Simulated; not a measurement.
A run for the program: R-wB97X-V/def2-TZVPPD on PH3 (SMILES P) with ghost functions, monomers drawn apart or pushed together. Files ending in .json are basis or fitting sets from the Basis Set Exchange.

Input:
```yaml
crystal:
  periodic: [false, false, false]
  atoms:
    - {symbol: P, position_ang: [-0.55176334, 0.17664237, 0.27429872]}
    - {symbol: H, position_ang: [0.71621281, -0.45638740, 0.25560218]}
    - {symbol: H, position_ang: [-1.26417286, -1.04837040, 0.24526878]}
    - {symbol: H, position_ang: [-0.59406875, 0.34277546, -1.13506981]}
basis:
  gaussian:
    orbitals: def2-TZVPPD.json
    ghost_atoms:
      - {symbol: As, position_ang: [-0.39047080, -0.51254050, 6.78957861]}
      - {symbol: H, position_ang: [-1.75419872, 0.16494557, 6.82746029]}
      - {symbol: H, position_ang: [0.34314901, 0.82107500, 6.84804390]}
      - {symbol: H, position_ang: [-0.35535147, -0.67292106, 8.30781465]}
hamiltonian:
  xc: {name: wB97X-V}
scf: {lower_state_search: off}
```

Program output:

```
WARN dft: RAYON_NUM_THREADS=2 ignored (pool sized by the plan → 2); use --threads N
Functional definition: wB97X-V
these checks for a lower state are left out or cut short: stability, starts, cluster_reference, orbital_swaps, neighbouring_geometries, increment
integrals: 0.13 GiB planned
1057 factors; their error is unknown
integrals: 0.16 GiB planned
286 factors; integrals over basis functions are off by at most 3.8e-5 eV
mean field: 0.94 GiB planned
mean field evaluation 1: about -9335.8884 eV, gradient 6.9e0 eV
mean field evaluation 2: about -9336.0895 eV, gradient 3.1e0 eV
mean field evaluation 4: about -9336.1179 eV, gradient 1.8e-1 eV
mean field evaluation 8: about -9336.1235 eV, gradient 3.7e-2 eV
mean field -9336.12346440 eV, -343.0962090649 hartree, gradient 7.7e-6 eV, S^2 0.000000; 0 other end points of the search recorded, 0 dependent functions left out
reference -9336.12346285 eV, -343.0962090079 hartree; 9, 9 occupied and 195, 195 virtual orbitals, 1057 factors
Total energy: -9336.12346285 eV, -343.0962090079 hartree
Checks for a lower state left out: stability, starts, cluster_reference, orbital_swaps, neighbouring_geometries, increment
```

Self-consistency was reached.

Cost: very roughly 5 core-seconds.
